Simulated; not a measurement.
Reaction: CH3O2+ (SMILES O=C[OH2+]) → CH3O2+ (SMILES [OH+]=CO)
Each species at its own B3LYP-D3(BJ)/def2-TZVP minimum, one conformer. The product is protonated formic acid in its symmetric form, with both O-H bonds turned towards each other; its syn,anti conformer lies lower, so the reaction to the most stable product releases more energy.

Quantity: isomerisation energy (enthalpy at 298 K, B3LYP-D3(BJ) rigid-rotor harmonic-oscillator terms), in kJ/mol. Radicals and triplets start from unrestricted determinants; spin-orbit coupling is neglected. CBS(X,Y): correlation extrapolated as X^-3, Hartree-Fock from the larger set (Q,5: extrapolated as (X+1)exp(-9√X)). A bracket is a step between two methods taken in the basis named. The functionals are non-relativistic, so their misses hold any scalar relativity. Double hybrids freeze cores in their MP2 part. 'core' is core correlation in cc-pwCVTZ, 'X2C' scalar relativity in cc-pVTZ-DK, both at CCSD(T).

CCSD(T)/CBS(cc-pVQZ,cc-pV5Z) + [CCSDT(Q) - CCSD(T)]/cc-pVDZ + core + X2C gives -64.7 kJ/mol.

Problem. How far off this value is PBE/def2-TZVPD, in which direction, and which of these levels come nearer: r2SCAN/def2-TZVPD, PBE0/def2-TZVPD, B2PLYP/def2-TZVPD, CCSD(T)/CBS(cc-pVQZ,cc-pV5Z) + core + X2C?

Solution. PBE gives -66.4 kJ/mol, 1.7 kJ/mol below it. Differences of the others: r2SCAN/def2-TZVPD -6.5; PBE0/def2-TZVPD -15.7; B2PLYP/def2-TZVPD 1.8; CCSD(T)/CBS(cc-pVQZ,cc-pV5Z) + core + X2C -1.1 kJ/mol. Nearer than PBE: CCSD(T)/CBS(cc-pVQZ,cc-pV5Z) + core + X2C.
